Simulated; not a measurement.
# HgS (P3₂21, No. 154)

The numbers are results of BLYP (PAW), not measurements.

Numerical settings: plane-wave cutoff 520 eV, 12×12×4 k mesh (along the axes of the cell as run), Fermi–Dirac smearing 0.01 eV, scalar-relativistic PAW data made under PBE.

Cell: relaxed at this level.

For HgS (P3₂21, No. 154), the equilibrium volume per atom is 35.88 Å³/atom and the bulk modulus B0 comes out as 1.94 GPa. The band gap comes out as 1.94 eV and the equilibrium lattice constant a comes out as 4.955 Å. The lattice parameter c is 10.124 Å.

Note: this is cinnabar, built of helical Hg–S chains, and its cell comes out far larger and softer than the real crystal's, since BLYP without a dispersion correction hardly binds the chains to each other; the bulk modulus comes from volumes at which shape and atoms were relaxed.

Spin–orbit coupling is not included.

Static lattice: no zero-point or thermal effects.

The result took about 19 core-minutes (a rough figure).
